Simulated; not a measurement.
Reaction: C2H6S (methylsulfanylmethane, SMILES CSC) → CH3 (SMILES [CH3], doublet) + CH3S (SMILES C[S], doublet) (the C-S bond breaks)
Each species at its own B3LYP-D3(BJ)/def2-TZVP minimum.

Total energies in hartree. Radicals and triplets start from unrestricted determinants; spin-orbit coupling is neglected. Correlated methods leave the cores frozen. No relativity.

```tsv
species	HF/cc-pV(T+d)Z	CCSD(T)/cc-pV(T+d)Z	HF/cc-pV(Q+d)Z	CCSD(T)/cc-pV(Q+d)Z	CCSD(T)/cc-pV(D+d)Z	CCSDT(Q)/cc-pV(D+d)Z
1: C2H6S (SMILES CSC)	-476.80438	-477.40946	-476.81330	-477.45258	-477.25546	-477.25726
2: CH3 (SMILES [CH3], doublet)	-39.57748	-39.76098	-39.58026	-39.77245	-39.71583	-39.71634
3: CH3S (SMILES [S]C, doublet)	-437.15352	-437.52789	-437.15975	-437.55673	-437.42442	-437.42565
```

Question: Work out the bond dissociation energy (enthalpy at 298 K, B3LYP-D3(BJ) rigid-rotor harmonic-oscillator terms) in kJ/mol: take Hartree-Fock from cc-pV(Q+d)Z, extrapolate the CCSD(T) correlation energy as X^-3 (X = 3, 4), and add CCSDT(Q) - CCSD(T) in cc-pV(D+d)Z. The further terms named in the bracket sum to -0.00800 hartree. 1 hartree = 2625.5 kJ/mol.

Answer: 
Species 1: correlation (64·(-0.63928) - 27·(-0.60508))/37 = -0.66424; step -0.00180; E1 = -476.81330 + (-0.66424) + (-0.00180) = -477.47934
Species 2: correlation (64·(-0.19219) - 27·(-0.18350))/37 = -0.19853; step -0.00051; E2 = -39.58026 + (-0.19853) + (-0.00051) = -39.77930
Species 3: correlation (64·(-0.39698) - 27·(-0.37437))/37 = -0.41348; step -0.00123; E3 = -437.15975 + (-0.41348) + (-0.00123) = -437.57446
-1·E1 +1·E2 +1·E3 -0.00800 = 0.11758 hartree = 308.7 kJ/mol.
